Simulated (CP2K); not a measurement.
# BH2ClO (SMILES OBCl) at GFN2-xTB

What is the energy change on altering one bond length of BH2ClO at GFN2-xTB? 

The calculation is run with CP2K 2026.2.

5 further runs of the same task are left out: 2 that didn't finish, 3 set aside as unsound or not needed.

**1. The system as given**

BH2ClO has 5 atoms, charge 0, and is taken as a singlet. SMILES: `OBCl`. The coordinates come from a PBE0-D4/def2-TZVP relaxation. This is one conformer, not always the lowest.

Bond lengths: O1–B2 1.340 Å, B2–Cl3 1.766 Å, O1–H4 0.963 Å, B2–H5 1.189 Å. Angles: O1–B2–Cl3 121.0°, O1–B2–H5 119.8°, Cl3–B2–H5 119.2°, B2–O1–H4 113.9°.

**2. A single-point energy at GFN2-xTB**

The input, qs.inp:

```
&FORCE_EVAL
  METHOD Quickstep
  &DFT
    CHARGE 0
    MULTIPLICITY 1
    # Quickstep
    &QS
      METHOD XTB
      EPS_DEFAULT 1.0E-10
      &XTB
        GFN_TYPE TBLITE
        &TBLITE
          METHOD GFN2
        &END
        CHECK_ATOMIC_CHARGES F
      &END
    &END
    # isolated system
    &POISSON
      PERIODIC NONE
      POISSON_SOLVER ANALYTIC
    &END
    &SCF
      SCF_GUESS ATOMIC
      EPS_SCF 1.0E-07
      MAX_SCF 150
      ADDED_MOS 4
      &DIAGONALIZATION
        ALGORITHM STANDARD
      &END
      &MIXING
        METHOD DIRECT_P_MIXING
        ALPHA 0.4
      &END
      &SMEAR ON
        METHOD FERMI_DIRAC
        ELECTRONIC_TEMPERATURE [K] 300
      &END
    &END
    &PRINT
      &MOMENTS
        PERIODIC F
        REFERENCE COM
        MAX_MOMENT 1
      &END
      &MO ON
        ENERGIES T
        OCCUPATION_NUMBERS T
        NDIGITS 6
        &EACH
          QS_SCF 0
        &END
        ADD_LAST NUMERIC
      &END
      &HIRSHFELD OFF
      &END
    &END
  &END
  # atoms, cell and kinds
  &SUBSYS
    &CELL
      ABC [angstrom] 12.7 12.3 11
      PERIODIC NONE
    &END
    &COORD
      O      5.613900     5.190950     5.387650
      B      6.856200     5.672350     5.528450
      Cl     7.265800     7.305550     4.995250
      H      4.999500     5.810750     4.980850
      H      7.700500     4.994450     6.019150
    &END
  &END
&END

&GLOBAL
  PROJECT_NAME qs
  RUN_TYPE ENERGY
  PRINT_LEVEL MEDIUM
&END
```

Command:

```console
$ OMP_NUM_THREADS=1 cp2k.psmp qs.inp > qs.out
```

Standard output:

```text
CP2K| version string:                                       CP2K version 2026.2
[...]
 GLOBAL| Method name                                                        CP2K
[...]
 GLOBAL| Run type                                                         ENERGY
[...]
                             - Atoms:                                          5
[...]
                             - Spherical basis functions:                     19
[...]
 Number of electrons:                                                         18
[...]
  *** SCF run converged in    18 steps ***
[...]
  Fermi energy:                                                -0.26568328475377
[...]
 TB_DIPOLE| Moment [Debye]         -1.30988088      -0.92693961       0.01652816
 TB_DIPOLE| Derivative [a.u.]       0.00000000       0.00000000       0.00000000
[...]
 ENERGY| Total FORCE_EVAL ( QS ) energy [hartree]            -10.945712378492132
[...]
```

Wall time 0.22 s (1 thread of Arm Neoverse V2, shared host).

**3. The distorted shape, same level**

The input, molecule.inp:

```
&GLOBAL
   PROJECT molecule
   RUN_TYPE ENERGY
   PRINT_LEVEL MEDIUM
&END GLOBAL

&FORCE_EVAL
   METHOD QUICKSTEP
   &DFT
      &QS
         METHOD XTB
         EPS_DEFAULT 1.0E-10
         &XTB
            GFN_TYPE TBLITE
            &TBLITE
               METHOD GFN2
            &END TBLITE
            CHECK_ATOMIC_CHARGES F
         &END XTB
      &END QS
      &POISSON
         PERIODIC NONE
         POISSON_SOLVER ANALYTIC
      &END POISSON
      &SCF
         SCF_GUESS ATOMIC
         EPS_SCF 1.0E-07
         MAX_SCF 150
         ADDED_MOS 4
         &DIAGONALIZATION
            ALGORITHM STANDARD
         &END DIAGONALIZATION
         &MIXING
            METHOD DIRECT_P_MIXING
            ALPHA 0.4
         &END MIXING
         &SMEAR ON
            METHOD FERMI_DIRAC
            ELECTRONIC_TEMPERATURE [K] 300
         &END SMEAR
      &END SCF
      &PRINT
         &MOMENTS
            PERIODIC F
            REFERENCE COM
            MAX_MOMENT 1
         &END MOMENTS
         &MO ON
            ENERGIES T
            OCCUPATION_NUMBERS T
            NDIGITS 6
            &EACH
               QS_SCF 0
            &END EACH
            ADD_LAST NUMERIC
         &END MO
         &HIRSHFELD OFF
         &END HIRSHFELD
      &END PRINT
   &END DFT
   &SUBSYS
      &CELL
         ABC 13.1 12.7 11.3
         PERIODIC NONE
      &END CELL
      &COORD
         O      5.602810     5.560437     5.414966
         B      6.845110     6.041837     5.555766
         Cl     7.254710     7.675037     5.022566
         H      4.988410     6.180237     5.008166
         H      8.111590     5.024963     6.291834
      &END COORD
   &END SUBSYS
&END FORCE_EVAL
```

Command:

```console
$ OMP_NUM_THREADS=1 cp2k.psmp -i molecule.inp -o molecule.out
```

Standard output:

```text
CP2K| version string:                                       CP2K version 2026.2
[...]
 GLOBAL| Method name                                                        CP2K
[...]
 GLOBAL| Run type                                                         ENERGY
[...]
                             - Atoms:                                          5
[...]
                             - Spherical basis functions:                     19
[...]
 Number of electrons:                                                         18
[...]
  *** SCF run converged in    20 steps ***
[...]
  Fermi energy:                                                -0.26890446910528
[...]
 TB_DIPOLE| Moment [Debye]         -1.83162623      -0.29757063      -0.36944038
 TB_DIPOLE| Derivative [a.u.]       0.00000000       0.00000000       0.00000000
[...]
 ENERGY| Total FORCE_EVAL ( QS ) energy [hartree]            -10.883791078238254
[...]
```

It took 0.22 s on 1 thread of Arm Neoverse V2, shared host.

**4. What came out**

Level: GFN2-xTB.

```
                                                         quantity         value
                                        first shape: total energy  -10.94571 Eh
           first shape: dipole moment (from atomic charges alone)        1.60 D
                                         first shape: HOMO energy     -11.57 eV
                                         first shape: LUMO energy      -6.33 eV
                                       first shape: HOMO–LUMO gap       5.24 eV
                                   first shape: dispersion energy  -4.34 kJ/mol
                                    distorted shape: total energy  -10.88379 Eh
       distorted shape: dipole moment (from atomic charges alone)        1.89 D
                                     distorted shape: HOMO energy     -11.40 eV
                                     distorted shape: LUMO energy      -6.42 eV
                                   distorted shape: HOMO–LUMO gap       4.98 eV
                               distorted shape: dispersion energy  -5.97 kJ/mol
energy change with the B2–H5 bond stretched from 1.189 to 1.783 Å      1.685 eV
```

**Reading.** With the B2–H5 bond stretched from 1.189 to 1.783 Å the energy rises by 1.68 eV (39 kcal/mol). The first shape isn't relaxed at this level, so the change isn't measured from a minimum. The dipole (first shape) comes from point charges on the atoms alone, without atomic dipoles, so it is partial. The dipole (distorted shape) comes from point charges on the atoms alone, without atomic dipoles, so it is partial.
